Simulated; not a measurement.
Input file:

```yaml
crystal:
  periodic: [false, false, false]
  atoms:
    - {symbol: Al, position_ang: [0.000000, 0.000000, 0.000000]}
    - {symbol: As, position_ang: [0.000000, 0.000000, 2.305200]}
basis:
  gaussian: {orbitals: STO-3G}
magnetization: {spin_polarized: false, initial_magnetization: 2}
correlation: {method: fci, electrons: valence}
accuracy: high
output: {forces: true}
```

```sh
$ dft run in.yaml --threads 1 --pin off --events-out ev --progress --plain --max-ram 2393MiB
```

The program prints:

```
369 factors; integrals over basis functions are off by at most 7.3e-9 eV
mean field evaluation 1: about -66616.6449 eV, gradient 1.4e1 eV
mean field evaluation 2: about -66616.6647 eV, gradient 1.4e1 eV
mean field evaluation 4: about -66618.7457 eV, gradient 1.1e0 eV
mean field evaluation 8: about -66618.8148 eV, gradient 3.0e-4 eV
mean field evaluation 16: about -66619.2060 eV, gradient 1.1e0 eV
mean field evaluation 32: about -66613.5462 eV, gradient 1.3e-5 eV
mean field evaluation 64: about -66612.8184 eV, gradient 1.1e1 eV
mean field -66619.66676710 eV, -2448.2275972591 hartree, gradient 3.0e-8 eV, S^2 2.000000; 10 other end points of the search recorded, 0 dependent functions left out
mean field evaluation 96: about -66618.8916 eV, gradient 1.3e0 eV
mean field evaluation 128: about -66615.9934 eV, gradient 9.0e0 eV
determinant -66619.66676710 eV, -2448.2275972591 hartree, with singles and doubles -66620.82596164 eV, -2448.2701968727 hartree
determinant -66618.81471024 eV, -2448.1962847470 hartree, with singles and doubles -66620.37204358 eV, -2448.2535156915 hartree
determinant -66619.66676710 eV, -2448.2275972591 hartree, with singles and doubles -66620.82604047 eV, -2448.2701997695 hartree
determinant -66618.81471024 eV, -2448.1962847470 hartree, with singles and doubles -66620.37172036 eV, -2448.2535038134 hartree
14 core orbitals not correlated: weight in the atoms' cores, before any rotation towards them, 0.999 or more for the frozen orbitals, at most 0.000 for the correlated occupied ones
reference -66619.66676710 eV, -2448.2275972591 hartree; 10, 8 occupied and 3, 5 virtual orbitals, 369 factors
state -66620.84287691 eV, -2448.2708184974 hartree
the calculation of the forces begins
Total energy: -66620.84287691 eV, -2448.2708184974 hartree
Atom 0 at     0.000000     0.000000     0.000000 Å, force    -0.000000    -0.000000    -2.199610 eV/Å
Atom 1 at     0.000000     0.000000     2.305200 Å, force     0.000000     0.000000     2.199610 eV/Å
Dipole moment:    -0.000000    -0.000000    -0.609749 e Å
```

Natural occupations: 2.0000 2.0000 2.0000 2.0000 2.0000 1.9959 1.9820 1.9151 1.0004 1.0004 0.0409 0.0409 0.0246.

Forces (eV/Å):
```
Al   0.000  0.000 -2.200
As   0.000  0.000  2.200
```

Ran on 1 thread of Arm Neoverse V2, shared host: 2 s wall, 0.09 GiB peak host memory.
